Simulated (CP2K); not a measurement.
# C4H8O (butyraldehyde) at HF/3-21G

Aim: the energy change on altering one bond length of C4H8O (butyraldehyde) at HF/3-21G, from 2 runs. 

The results are computed with CP2K 2026.2.

## Step 1: The system as given

C4H8O: 13 atoms, total charge 0, spin state singlet. SMILES: `CCCC=O`. The shape is that of a PBE0-D4/def2-TZVP optimisation. This is one conformer, not always the lowest.

Bond lengths: C1–C2 1.520 Å, C2–C3 1.518 Å, C3–C4 1.499 Å, C4–O5 1.201 Å, C1–H6 1.092 Å, C1–H7 1.094 Å, C1–H8 1.091 Å, C2–H9 1.094 Å, C2–H10 1.094 Å, C3–H11 1.099 Å, C3–H12 1.099 Å, C4–H13 1.113 Å. Some angles: C1–C2–C3 113.0°, C2–C3–C4 115.1°, C3–C4–O5 125.2°, C1–C2–H9 109.7°, C1–C2–H10 109.6°, C3–C2–H9 108.7°, C3–C2–H10 108.7°, C2–C1–H6 111.1°, C2–C1–H7 111.1°, C2–C1–H8 111.1°.

## Step 2: The energy at HF/3-21G

gas.inp

```
&FORCE_EVAL
  METHOD QUICKSTEP
  &DFT
    BASIS_SET_FILE_NAME ./3_21g.basis
    POTENTIAL_FILE_NAME POTENTIAL
    CHARGE 0
    MULTIPLICITY 1
    &QS
      METHOD GAPW
      EPS_DEFAULT 1.0E-10
    &END QS
    &MGRID
      CUTOFF 280
      REL_CUTOFF 50
      NGRIDS 4
    &END MGRID
    &POISSON
      PERIODIC NONE
      POISSON_SOLVER MULTIPOLE
    &END POISSON
    &SCF
      SCF_GUESS ATOMIC
      EPS_SCF 1.0E-06
      MAX_SCF 50
      &OT ON
        MINIMIZER CG
        PRECONDITIONER FULL_ALL
      &END OT
      &OUTER_SCF
        EPS_SCF 1.0E-06
        MAX_SCF 10
      &END OUTER_SCF
    &END SCF
    &XC
      &XC_FUNCTIONAL NONE
      &END XC_FUNCTIONAL
      &HF
        FRACTION 1
        &SCREENING
          EPS_SCHWARZ 1.0E-10
          SCREEN_ON_INITIAL_P F
        &END SCREENING
        &INTERACTION_POTENTIAL
          POTENTIAL_TYPE COULOMB
        &END INTERACTION_POTENTIAL
        &MEMORY
          MAX_MEMORY 1050
        &END MEMORY
      &END HF
    &END XC
    &PRINT
      &MOMENTS
        PERIODIC F
        REFERENCE COM
        MAX_MOMENT 1
      &END MOMENTS
      &MO_CUBES
        NLUMO 3
        NHOMO -1
        WRITE_CUBE F
      &END MO_CUBES
      &LOWDIN ON
      &END LOWDIN
      &HIRSHFELD OFF
      &END HIRSHFELD
    &END PRINT
  &END DFT
  &SUBSYS
    &CELL
      ABC [angstrom] 10.7 10 11.2
      PERIODIC NONE
    &END CELL
    &COORD
      C     -1.358800     0.247600     0.768800
      C      0.157400     0.343500     0.817500
      C      0.841700    -0.545800    -0.204400
      C      0.730100    -0.083300    -1.626300
      O      0.239700     0.954200    -1.979300
      H     -1.817000     0.888100     1.525300
      H     -1.694400    -0.776900     0.955600
      H     -1.740200     0.557700    -0.205500
      H      0.513100     0.070500     1.815300
      H      0.465500     1.378500     0.645000
      H      0.464500    -1.576800    -0.164500
      H      1.919000    -0.637400    -0.005700
      H      1.164600    -0.781200    -2.376600
    &END COORD
    &TOPOLOGY
      &CENTER_COORDINATES
      &END CENTER_COORDINATES
    &END TOPOLOGY
    &KIND C
      BASIS_SET 3-21G
      POTENTIAL ALL
      LEBEDEV_GRID 194
      RADIAL_GRID 100
    &END KIND
    &KIND O
      BASIS_SET 3-21G
      POTENTIAL ALL
      LEBEDEV_GRID 194
      RADIAL_GRID 100
    &END KIND
    &KIND H
      BASIS_SET 3-21G
      POTENTIAL ALL
      LEBEDEV_GRID 194
      RADIAL_GRID 100
    &END KIND
  &END SUBSYS
&END FORCE_EVAL
&GLOBAL
  PROJECT_NAME gas
  RUN_TYPE ENERGY
  PRINT_LEVEL MEDIUM
&END GLOBAL
```

Run with:

```console
$ OMP_NUM_THREADS=1 cp2k.psmp -i gas.inp > gas.out 2>&1
```

The log of the run:

```text
CP2K| version string:                                       CP2K version 2026.2
[...]
 GLOBAL| Method name                                                        CP2K
[...]
 GLOBAL| Run type                                                         ENERGY
[...]
 DFT| Spin restricted Kohn-Sham (RKS) calculation                            RKS
 DFT| Multiplicity                                                             1
[...]
 DFT| Charge                                                                   0
[...]
 QS| Method:                                                                GAPW
[...]
 QS| Density cutoff [a.u.]:                                                140.0
[...]
 QS| Relative density cutoff [a.u.]:                                        25.0
[...]
                             - Atoms:                                         13
[...]
                             - Spherical basis functions:                     61
[...]
 Number of electrons:                                                         40
[...]
     1 OT CG       0.15E+00    0.9     0.26584629      -219.1014605861 -2.19E+02
[...]
    39 OT CG       0.37E+00    0.4     0.00000078      -229.6972406081 -2.41E-10
  *** SCF run converged in    39 steps ***
[...]
  Overlap energy of the core charge distribution:               0.00000860504054
  Self energy of the core charge distribution:               -200.64489837502853
  Core Hamiltonian energy:                                    -30.79875017722653
  Hartree energy:                                              73.06486719833009
  Exchange-correlation energy:                                  0.00000000000000
  Hartree-Fock Exchange energy:                               -31.69074428596002
[...]
                     Mulliken Population Analysis
 #  Atom  Element  Kind  Atomic population                           Net charge
       1     C        1          6.582796                             -0.582796
       2     C        1          6.417698                             -0.417698
       3     C        1          6.559684                             -0.559684
       4     C        1          5.622471                              0.377529
       5     O        2          8.529923                             -0.529923
       6     H        3          0.796562                              0.203438
       7     H        3          0.811384                              0.188616
       8     H        3          0.776954                              0.223046
       9     H        3          0.787571                              0.212429
      10     H        3          0.768620                              0.231380
      11     H        3          0.767796                              0.232204
      12     H        3          0.759281                              0.240719
[...]
  Dipole moment [Debye]
    X=  0.1080461E+01 Y= -0.2239477E+01 Z=  0.1251309E+01  Total=      2.7836000
[...]
 HOMO - LUMO gap [eV] :   15.586836
 ENERGY| Total FORCE_EVAL ( QS ) energy [hartree]           -229.697240608051317
[...]
```

Wall time 26 s (1 thread of Arm Neoverse V1, shared host); peak memory 0.61 GiB.

## Step 3: The distorted shape

molecule.xyz

```xyz
13

C     -1.057042     1.072393     0.736880
C      0.459158     1.168293     0.785580
C      1.143458     0.278993    -0.236320
C      1.031858     0.741493    -1.658220
O      0.541458     1.778993    -2.011220
H     -1.515242     1.712893     1.493380
H     -1.392642     0.047893     0.923680
H     -1.438442     1.382493    -0.237420
H      0.814858     0.895293     1.783380
H      0.767258     2.203293     0.613080
H      0.464500    -1.576800    -0.164500
H      2.220758     0.187393    -0.037620
H      1.466358     0.043593    -2.408520
```

mol.inp

```
&GLOBAL
   PROJECT mol
   RUN_TYPE ENERGY
   PRINT_LEVEL MEDIUM
&END GLOBAL
&FORCE_EVAL
   METHOD QS
   &DFT
      BASIS_SET_FILE_NAME ./3_21g.basis
      POTENTIAL_FILE_NAME POTENTIAL
      CHARGE 0
      MULTIPLICITY 1
      &QS
         METHOD GAPW
         EPS_DEFAULT 1.0E-10
      &END QS
      &MGRID
         CUTOFF 280
         REL_CUTOFF 50
         NGRIDS 4
      &END MGRID
      &POISSON
         PERIODIC NONE
         POISSON_SOLVER MULTIPOLE
      &END POISSON
      &SCF
         SCF_GUESS ATOMIC
         EPS_SCF 1.0E-07
         MAX_SCF 150
         ADDED_MOS 10
         &DIAGONALIZATION
            ALGORITHM STANDARD
         &END DIAGONALIZATION
         &MIXING
            METHOD DIRECT_P_MIXING
            ALPHA 0.4
         &END MIXING
      &END SCF
      &XC
         &XC_FUNCTIONAL NONE
         &END XC_FUNCTIONAL
         &HF
            FRACTION 1
            &SCREENING
               EPS_SCHWARZ 1.0E-10
               SCREEN_ON_INITIAL_P F
            &END SCREENING
            &INTERACTION_POTENTIAL
               POTENTIAL_TYPE COULOMB
            &END INTERACTION_POTENTIAL
            &MEMORY
               MAX_MEMORY 1050
            &END MEMORY
         &END HF
      &END XC
      &PRINT
         &MOMENTS
            PERIODIC F
            REFERENCE COM
            MAX_MOMENT 1
         &END MOMENTS
         &MO ON
            ENERGIES T
            OCCUPATION_NUMBERS T
            NDIGITS 6
            &EACH
               QS_SCF 0
            &END EACH
            ADD_LAST NUMERIC
         &END MO
         &LOWDIN ON
         &END LOWDIN
         &HIRSHFELD OFF
         &END HIRSHFELD
      &END PRINT
   &END DFT
   &SUBSYS
      &CELL
         ABC [angstrom] 10.7 10.8 11.2
         PERIODIC NONE
      &END CELL
      &TOPOLOGY
         COORD_FILE_NAME molecule.xyz
         COORD_FILE_FORMAT XYZ
         &CENTER_COORDINATES
         &END CENTER_COORDINATES
      &END TOPOLOGY
      &KIND C
         BASIS_SET 3-21G
         POTENTIAL ALL
         LEBEDEV_GRID 194
         RADIAL_GRID 100
      &END KIND
      &KIND O
         BASIS_SET 3-21G
         POTENTIAL ALL
         LEBEDEV_GRID 194
         RADIAL_GRID 100
      &END KIND
      &KIND H
         BASIS_SET 3-21G
         POTENTIAL ALL
         LEBEDEV_GRID 194
         RADIAL_GRID 100
      &END KIND
   &END SUBSYS
&END FORCE_EVAL
```

Run with:

```console
$ OMP_NUM_THREADS=1 cp2k.psmp -i mol.inp -o mol.out
```

The log of the run, cut to the lines that bear on the results:

```text
CP2K| version string:                                       CP2K version 2026.2
[...]
 GLOBAL| Method name                                                        CP2K
[...]
 GLOBAL| Run type                                                         ENERGY
[...]
 DFT| Spin restricted Kohn-Sham (RKS) calculation                            RKS
 DFT| Multiplicity                                                             1
[...]
 DFT| Charge                                                                   0
[...]
 QS| Method:                                                                GAPW
[...]
 QS| Density cutoff [a.u.]:                                                140.0
[...]
 QS| Relative density cutoff [a.u.]:                                        25.0
[...]
                             - Atoms:                                         13
[...]
                             - Spherical basis functions:                     61
[...]
 Number of electrons:                                                         40
[...]
     1 P_Mix/Diag. 0.40E+00    0.9     0.66219367      -231.0339632844 -2.31E+02
[...]
    21 DIIS/Diag.  0.20E-06    0.4     0.00000006      -229.5546839591 -2.84E-14
  *** SCF run converged in    21 steps ***
[...]
  Overlap energy of the core charge distribution:               0.00000790214252
  Self energy of the core charge distribution:               -200.64489837502853
  Core Hamiltonian energy:                                    -31.21592061317521
  Hartree energy:                                              73.45977284860687
  Exchange-correlation energy:                                  0.00000000000000
  Hartree-Fock Exchange energy:                               -31.48257611744790
[...]
                     Mulliken Population Analysis
 #  Atom  Element  Kind  Atomic population                           Net charge
       1     C        1          6.574254                             -0.574254
       2     C        1          6.460770                             -0.460770
       3     C        1          6.297589                             -0.297589
       4     C        1          5.654126                              0.345874
[...]
  Dipole moment [Debye]
    X=  0.1309737E+01 Y= -0.1171410E+01 Z=  0.1264639E+01  Total=      2.1649305
 ENERGY| Total FORCE_EVAL ( QS ) energy [hartree]           -229.554683959103414
[...]
```

Run time: 9.9 s. Hardware: 1 thread of Arm Neoverse V1, shared host; peak memory 0.66 GiB.

## Step 4: Outcome

Level: HF/3-21G.

| quantity | value |
| --- | --- |
| first shape: total energy | -229.69724 Eh |
| first shape: dipole moment | 2.78 D |
| first shape: HOMO energy | -11.09 eV |
| first shape: LUMO energy | 4.50 eV |
| first shape: HOMO–LUMO gap | 15.59 eV |
| distorted shape: total energy | -229.55468 Eh |
| distorted shape: dipole moment | 2.16 D |
| distorted shape: HOMO energy | -10.24 eV |
| distorted shape: LUMO energy | 1.67 eV |
| distorted shape: HOMO–LUMO gap | 11.91 eV |
| energy change with the C3–H11 bond stretched from 1.099 to 1.977 Å | 3.879 eV |

**Reading.** With the C3–H11 bond stretched from 1.099 to 1.977 Å the energy rises by 3.88 eV (89 kcal/mol). The first shape isn't relaxed at this level, so the change isn't measured from a minimum. A restricted reference can't describe the breaking bond well at this length.
